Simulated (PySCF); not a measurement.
Metal–ligand bonds in Cd(Cl)1–Y. All species are isolated molecules in the gas phase. One relaxed conformer stands for each flexible species; it need not be the lowest. Multiplicities are imposed; where one is given, others were not computed. Strings in code marks are SMILES.

Quantity: electronic energy of homolysis of the metal–ligand bond (relaxed doublet parts, no counterpoise, zero-point or spin–orbit term), in kcal/mol. HF references are unrestricted for open shells and restricted for singlets.

Level 1: B3LYP/6-31G* (LANL2DZ on Cd) // r2SCAN-D4/def2-SVP (PySCF)
Level 2: M06-2X/6-31G* (LANL2DZ on Cd) // r2SCAN-D4/def2-SVP (PySCF)
Level 3: frozen-core MP2/6-31G* (LANL2DZ on Cd) // r2SCAN-D4/def2-SVP (PySCF)
Level 4: HF/6-31G* (LANL2DZ on Cd) // r2SCAN-D4/def2-SVP (PySCF)

```tsv
species	level 2	level 3	level 4
OH: [Cd(Cl)(OH)]	74.7	81.2	39.9
N(CH3)2: [Cd(Cl)(N(CH3)2)]	45.9	53.7	17.3
Br: [Cd(Cl)(Br)]	76.6	79.9	58.9
```

Task: What does level 1 give for each?

Result: 
- OH: [Cd(Cl)(OH)]: 71.9
- N(CH3)2: [Cd(Cl)(N(CH3)2)]: 38.2
- Br: [Cd(Cl)(Br)]: 74.8
